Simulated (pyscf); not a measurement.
`[O]=[Ta]([OH])([Cl])[Cl]` + `[H][H]` → `[OH][TaH]([OH])([Cl])[Cl]` (addition across a multiple bond or ene-type step; singlet surface; H–H broken, H–O, H–Ta formed). PySCF, gas phase, ωB97X-D3(BJ)/def2-SVP geometries. Energies in eV from the separated reactants.

```tsv
level	barrier	reaction energy
PBE/def2-TZVP	?	?
r²SCAN/def2-TZVP	1.35	+0.43
B3LYP-D3(BJ)/def2-TZVP	1.48	+0.42
PBE0-D3(BJ)/def2-TZVP	?	+0.32
ωB97M-D3(BJ)/def2-TZVP	1.47	+0.38
HF/def2-TZVP	1.85	+0.27
```

Fill in the missing entries.


- PBE/def2-TZVP, barrier: 1.33
- PBE/def2-TZVP, reaction energy: +0.50
- PBE0-D3(BJ)/def2-TZVP, barrier: 1.31

The functionals in the table span 0.17 eV in this barrier, from PBE0-D3(BJ) to B3LYP-D3(BJ). At the saddle there is also a short H–Ta contact that neither side keeps. One saddle was located; it need not be the lowest between these sides. Elements past Kr carry the def2 core potentials, without spin-orbit coupling.
